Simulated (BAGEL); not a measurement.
**C3H7F (1-fluoropropane): HF/STO-3G (density fitting with cc-pvqz-jkfit)**

What is the vertical ionisation energy of C3H7F (1-fluoropropane) at HF/STO-3G (density fitting with cc-pvqz-jkfit)? 

The results are computed with BAGEL 1.2.2.

3 further runs of the same task are left out: 2 that didn't finish, 1 set aside as unsound or not needed.

## 1. The structure to begin with

The species is C3H7F (11 atoms), meant as a singlet with charge 0. SMILES: `CCCF`. Geometry: relaxed at PBE0-D4/def2-TZVP. This is one conformer, not always the lowest.

Bond lengths: C1–C2 1.519 Å, C2–C3 1.507 Å, C3–F4 1.387 Å, C1–H5 1.091 Å, C1–H6 1.092 Å, C1–H7 1.094 Å, C2–H8 1.095 Å, C2–H9 1.096 Å, C3–H10 1.096 Å, C3–H11 1.094 Å. Some angles: C1–C2–C3 113.2°, C2–C3–F4 110.4°, C1–C2–H8 110.4°, C1–C2–H9 110.4°, C3–C2–H8 108.6°, C3–C2–H9 107.4°, C2–C1–H5 110.9°, C2–C1–H6 111.2°, C2–C1–H7 111.1°, C2–C3–H10 111.3°.

## 2. A single-point energy at HF/STO-3G (density fitting with cc-pvqz-jkfit)

hf.json reads:

```json
{ "bagel" : [

{
  "title" : "molecule",
  "basis" : "sto-3g",
  "df_basis" : "cc-pvqz-jkfit",
  "angstrom" : true,
  "geometry" : [
    { "atom" : "C", "xyz" : [   -0.289630,    1.245420,   -0.153930 ] },
    { "atom" : "C", "xyz" : [    0.471690,   -0.044890,   -0.403110 ] },
    { "atom" : "C", "xyz" : [    0.008430,   -1.183980,    0.468130 ] },
    { "atom" : "F", "xyz" : [   -1.317730,   -1.489300,    0.199580 ] },
    { "atom" : "H", "xyz" : [   -1.357130,    1.107780,   -0.334920 ] },
    { "atom" : "H", "xyz" : [    0.062640,    2.044560,   -0.809030 ] },
    { "atom" : "H", "xyz" : [   -0.166470,    1.581680,    0.879430 ] },
    { "atom" : "H", "xyz" : [    0.378320,   -0.346810,   -1.451230 ] },
    { "atom" : "H", "xyz" : [    1.541500,    0.099250,   -0.213770 ] },
    { "atom" : "H", "xyz" : [    0.073180,   -0.923890,    1.530510 ] },
    { "atom" : "H", "xyz" : [    0.595200,   -2.089830,    0.288350 ] }
  ]
},
{
  "title" : "hf"
},
{
  "title" : "print",
  "file" : "orbitals.molden",
  "orbitals" : true
}

]}
```

Started as:

```bash
$ BAGEL_NUM_THREADS=1 BAGEL hf.json > hf.out
```

The program printed:

```text
* using 1 threads per process

  ===============================================================
  ===============================================================

  *** Geometry ***

  { "atom" : "C", "xyz" : [     -0.547321,      2.353503,     -0.290886 ] },
  { "atom" : "C", "xyz" : [      0.891365,     -0.084830,     -0.761767 ] },
  { "atom" : "C", "xyz" : [      0.015930,     -2.237398,      0.884637 ] },
  { "atom" : "F", "xyz" : [     -2.490149,     -2.814369,      0.377152 ] },
  { "atom" : "H", "xyz" : [     -2.564604,      2.093401,     -0.632907 ] },
  { "atom" : "H", "xyz" : [      0.118372,      3.863658,     -1.528845 ] },
  { "atom" : "H", "xyz" : [     -0.314583,      2.988942,      1.661882 ] },
  { "atom" : "H", "xyz" : [      0.714921,     -0.655376,     -2.742427 ] },
  { "atom" : "H", "xyz" : [      2.913013,      0.187555,     -0.403967 ] },
  { "atom" : "H", "xyz" : [      0.138290,     -1.745899,      2.892245 ] },
  { "atom" : "H", "xyz" : [      1.124765,     -3.949206,      0.544903 ] },

  Number of auxiliary basis functions:      781

  Since a DF basis is specified, we compute 2- and 3-index integrals:
    o Being stored without compression. Storage requirement is 0.005 GB

  Number of basis functions:       27
  Number of electrons      :       34

    * METHOD: MOLECULE                             0.65

  *** RHF ***

  === Nuclear Repulsion ===
   130.7443692353

      * DIIS with orbital gradients will be used.

  === RHF iteration (sto-3g) ===
      0       -214.25767588          0.01657602           0.04
      1       -214.32699208          0.00386171           0.04
      2       -214.33089932          0.00097993           0.04
      3       -214.33127684          0.00010692           0.04
      4       -214.33128221          0.00002271           0.04
      5       -214.33128240          0.00000317           0.04
      6       -214.33128240          0.00000061           0.04
      7       -214.33128240          0.00000019           0.04
      8       -214.33128240          0.00000004           0.04
      9       -214.33128240          0.00000001           0.04
     10       -214.33128240          0.00000000           0.04
    * SCF iteration converged.

    * Permanent dipole moment:
           (   -0.448675,    -0.155920,    -0.045937) a.u.

    * METHOD: HF                                   0.48

    * METHOD: PRINT                                0.00

  ===============================================================
```

Wall time 1.3 s (1 thread of Arm Neoverse V1, shared host).

## 3. The doublet cation, same level

input.json reads:

```json
{ "bagel": [

{
  "title": "molecule",
  "basis": "sto-3g",
  "df_basis": "cc-pvqz-jkfit",
  "angstrom": true,
  "geometry": [
    { "atom": "C", "xyz": [   -0.289630,    1.245420,   -0.153930 ] },
    { "atom": "C", "xyz": [    0.471690,   -0.044890,   -0.403110 ] },
    { "atom": "C", "xyz": [    0.008430,   -1.183980,    0.468130 ] },
    { "atom": "F", "xyz": [   -1.317730,   -1.489300,    0.199580 ] },
    { "atom": "H", "xyz": [   -1.357130,    1.107780,   -0.334920 ] },
    { "atom": "H", "xyz": [    0.062640,    2.044560,   -0.809030 ] },
    { "atom": "H", "xyz": [   -0.166470,    1.581680,    0.879430 ] },
    { "atom": "H", "xyz": [    0.378320,   -0.346810,   -1.451230 ] },
    { "atom": "H", "xyz": [    1.541500,    0.099250,   -0.213770 ] },
    { "atom": "H", "xyz": [    0.073180,   -0.923890,    1.530510 ] },
    { "atom": "H", "xyz": [    0.595200,   -2.089830,    0.288350 ] }
  ]
},
{
  "title": "uhf",
  "charge": 1,
  "nopen": 1
},
{
  "title": "print",
  "file": "orbitals.molden",
  "orbitals": true
}

]}
```

Started as:

```bash
$ BAGEL_NUM_THREADS=1 BAGEL input.json > input.out
```

The program printed:

```text
* using 1 threads per process

  ===============================================================
  ===============================================================

  *** Geometry ***

  { "atom" : "C", "xyz" : [     -0.547321,      2.353503,     -0.290886 ] },
  { "atom" : "C", "xyz" : [      0.891365,     -0.084830,     -0.761767 ] },
  { "atom" : "C", "xyz" : [      0.015930,     -2.237398,      0.884637 ] },
  { "atom" : "F", "xyz" : [     -2.490149,     -2.814369,      0.377152 ] },
  { "atom" : "H", "xyz" : [     -2.564604,      2.093401,     -0.632907 ] },
  { "atom" : "H", "xyz" : [      0.118372,      3.863658,     -1.528845 ] },
  { "atom" : "H", "xyz" : [     -0.314583,      2.988942,      1.661882 ] },
  { "atom" : "H", "xyz" : [      0.714921,     -0.655376,     -2.742427 ] },
  { "atom" : "H", "xyz" : [      2.913013,      0.187555,     -0.403967 ] },
  { "atom" : "H", "xyz" : [      0.138290,     -1.745899,      2.892245 ] },
  { "atom" : "H", "xyz" : [      1.124765,     -3.949206,      0.544903 ] },

  Number of auxiliary basis functions:      781

  Since a DF basis is specified, we compute 2- and 3-index integrals:
    o Being stored without compression. Storage requirement is 0.005 GB

  Number of basis functions:       27
  Number of electrons      :       34

    * METHOD: MOLECULE                             0.64

  *** Open-shell HF ***

  === Nuclear Repulsion ===
   130.7443692353

      * DIIS with orbital gradients will be used.

  === UHF iteration (sto-3g) ===
      0       -213.81960895          0.04683420           0.07
      1       -213.94032544          0.02691654           0.07
      2       -213.97069185          0.01023917           0.07
      3       -213.98304280          0.00679473           0.07
      4       -213.98976679          0.00674870           0.07
      5       -214.01012968          0.00382348           0.07
      6       -214.01489985          0.00074532           0.07
      7       -214.01497323          0.00071666           0.07
      8       -214.01491186          0.00103615           0.07
      9       -214.01502445          0.00056171           0.07
     10       -214.01509684          0.00013655           0.07
     11       -214.01510408          0.00003852           0.07
     12       -214.01510564          0.00002923           0.07
     13       -214.01510634          0.00002839           0.07
     14       -214.01510666          0.00002826           0.07
     15       -214.01510715          0.00002810           0.07
     16       -214.01510843          0.00002768           0.07
     17       -214.01511295          0.00002634           0.07
     18       -214.01511955          0.00002436           0.07
     19       -214.01512890          0.00002207           0.07
     20       -214.01513147          0.00001889           0.07
     21       -214.01514148          0.00003634           0.07
     22       -214.01514208          0.00002230           0.07
     23       -214.01514352          0.00001682           0.07
     24       -214.01514375          0.00000800           0.07
     25       -214.01514397          0.00000858           0.07
     26       -214.01514398          0.00000145           0.07
     27       -214.01514399          0.00000102           0.07
     28       -214.01514399          0.00000078           0.07
     29       -214.01514399          0.00000069           0.07
     30       -214.01514399          0.00000061           0.07
     31       -214.01514400          0.00000060           0.07
     32       -214.01514400          0.00000059           0.07
     33       -214.01514400          0.00000056           0.07
     34       -214.01514400          0.00000050           0.07
     35       -214.01514401          0.00000036           0.07
     36       -214.01514401          0.00000020           0.07
     37       -214.01514401          0.00000016           0.07
     38       -214.01514401          0.00000011           0.07
     39       -214.01514401          0.00000006           0.07
     40       -214.01514401          0.00000005           0.07
     41       -214.01514401          0.00000003           0.07
     42       -214.01514401          0.00000002           0.07
     43       -214.01514401          0.00000002           0.07
     44       -214.01514401          0.00000002           0.07
     45       -214.01514401          0.00000001           0.07
     46       -214.01514401          0.00000001           0.07
    * SCF iteration converged.

    * S^2 (UHF) is 0.7537

    * Permanent dipole moment:
           (    0.114007,     1.277802,    -0.416901) a.u.

    * METHOD: UHF                                  3.29

    * METHOD: PRINT                                0.00

  ===============================================================
```

It took 4.2 s on 1 thread of Arm Neoverse V1, shared host.

## 4. Summary of results

Level: HF/STO-3G (density fitting with cc-pvqz-jkfit).

| quantity | value |
| --- | --- |
| singlet C3H7F: total energy | -214.33128 Eh |
| singlet C3H7F: dipole moment | 1.21 D |
| singlet C3H7F: HOMO energy | -10.75 eV |
| singlet C3H7F: LUMO energy | 15.23 eV |
| singlet C3H7F: HOMO–LUMO gap | 25.98 eV |
| doublet cation: total energy | -214.01514 Eh |
| doublet cation: ⟨S²⟩ | 0.754 |
| vertical ionisation energy (to the doublet cation) | 8.603 eV |

**Reading.** Removing an electron at fixed nuclei costs 8.60 eV (830 kJ/mol). The negative HOMO energy of the first species, 10.75 eV, lies 2.15 eV above that difference. In a minimal basis such a difference can be off by several eV, whatever the method.
